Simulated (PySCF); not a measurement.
One of the candidates below gave these computed data.

All candidates are C6H10.

- 13C NMR: chemical shifts (computed TMS as zero) by class: 97.7 (1 C), 74.2 (1 C), 32.9 (3 C), 27.6 (1 C) ppm [GIAO PBE0/pcSseg-1]
- Rotational structure: rotational constants A, B, C: 4.567, 2.731, 2.731 GHz [GFN2-xTB]
- Dipole: 0.71 D [PBE0/pcSseg-1]
- 1H NMR: chemical shifts (computed TMS as zero) by class: 1.53 (1 H), 1.30 (9 H) ppm [GIAO PBE0/pcSseg-1]

Gas-phase values; electronic properties from PySCF, density fitting. Levels stand in brackets. Geometry: GFN2-xTB; no solvent, vibrations or thermal averaging. Each NMR value is the plain mean over a class of atoms that symmetry, rotation or inversion makes alike.

Question: Which candidate is it?
A. `C=C1CC[C@@H]1C`
B. `C=C1CC(C)C1`
C. `C#CC(C)(C)C`
D. `C=C1[C@@H](C)[C@H]1C`

Answer: C. It is `C#CC(C)(C)C`. Numbering: `[CH:1]#[C:2][C:3]([CH3:4])([CH3:5])[CH3:6]`. Its formula, C6H10, gives 2 degrees of unsaturation: 0 rings and 2 π bonds in the structure found. 6 carbons fall into 4 classes; from least to most shielded: alkyne carbon [C2] (97.7 ppm), terminal alkyne carbon [C1] (74.2 ppm), methyl carbon [C4/C5/C6] (32.9 ppm, 3 C), propargylic carbon [C3] (27.6 ppm). Hydrogen classes from least to most shielded: 1 H on a terminal alkyne carbon, C1 (1.53 ppm), 9 H on 3 methyl carbons, C4/C5/C6 (1.30 ppm). The optimised geometry has point group C3v and is a prolate symmetric top.

The others, at the same levels:
- `C=C1CC(C)C1` fails: it has 5 carbon classes against 4; its computed 13C shifts are 154.2 (1 C), 115.3 (1 C), 39.1 (2 C), 25.1 (1 C), 24.7 (1 C) ppm, 1H shifts are 5.25 (2 H), 2.96 (2 H), 2.30 (1 H), 2.29 (2 H), 1.13 (3 H) ppm and rotational constant A is 8.649 GHz (against 4.567 GHz).
- `C=C1CC[C@@H]1C` fails: it has 6 carbon classes against 4; its computed 13C shifts are 164.4 (1 C), 113.1 (1 C), 39.4 (1 C), 28.4 (1 C), 24.9 (1 C), 23.4 (1 C) ppm, 1H shifts are 5.25 (1 H), 5.19 (1 H), 2.97 (1 H), 2.78 (1 H), 2.77 (1 H), 2.21 (1 H), 1.50 (1 H), 1.16 (3 H) ppm and smallest rotational constant is 2.372 GHz (against 2.731 GHz).
- `C=C1[C@@H](C)[C@H]1C` fails: its computed 13C shifts are 152.5 (1 C), 107.5 (1 C), 17.0 (2 C), 14.3 (2 C) ppm, 1H shifts are 5.73 (2 H), 1.47 (2 H), 1.14 (6 H) ppm and rotational constant A is 4.125 GHz (against 4.567 GHz).

Timing: 6 timed runs behind this (inputs of 16 atoms) took 15 to 72 s of wall time each (median 19 s), on one thread of Intel Xeon 6975P-C (where recorded). Some hosts were shared, so the times are rough.
